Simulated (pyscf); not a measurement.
SiH₂ [singlet] + H₂O → HO–SiH₃, an insertion (singlet surface; H–O broken, H–Si, O–Si formed). PySCF, gas phase, ωB97X-D3(BJ)/def2-SVP geometries. Correlated levels are frozen-core, on RHF or UHF. ΔMP2 is the change of the MP2 total energy from the triple- to the quadruple-zeta basis. Energies in kcal/mol from the separated reactants.

AM1 to PM7: differences of heats of formation from MOPAC. 

Question: Quick PM6 single points give ΔE‡ = -5.8 kcal/mol and ΔE = -85.1 kcal/mol. What does CCSD(T)/def2-TZVPP + ΔMP2(QZVPP) give, and how far is the quick result from it?

Answer: CCSD(T)/def2-TZVPP + ΔMP2(QZVPP) gives ΔE‡ = 7.2 kcal/mol and ΔE = -75.3 kcal/mol. PM6 lies 13.0 kcal/mol under it in the barrier and 9.8 kcal/mol under it in the reaction energy, so on this step it does not hold to within 3.0 kcal/mol. At PM6 this geometry lies under one side, so its ΔE‡ may be no barrier of that level. CCSD(T)/def2-TZVPP + ΔMP2(QZVPP) has limits of its own. On the reactant side the descent ends in an adduct with a O–Si contact, 19.8 kcal/mol under the separated species and 23.3 kcal/mol under the saddle at ωB97X-D3(BJ)/def2-TZVP. What is counted as formed (O–Si) is already present as a longer contact in the reactant adduct; forming that adduct is a step of its own. At ωB97X-D3(BJ) the barrier from the zero used here is 3.5 kcal/mol. One saddle was located; it need not be the lowest between these sides. The CCSD(T) − MP2 part came from the unnamed code, without density fitting, on the same reference.
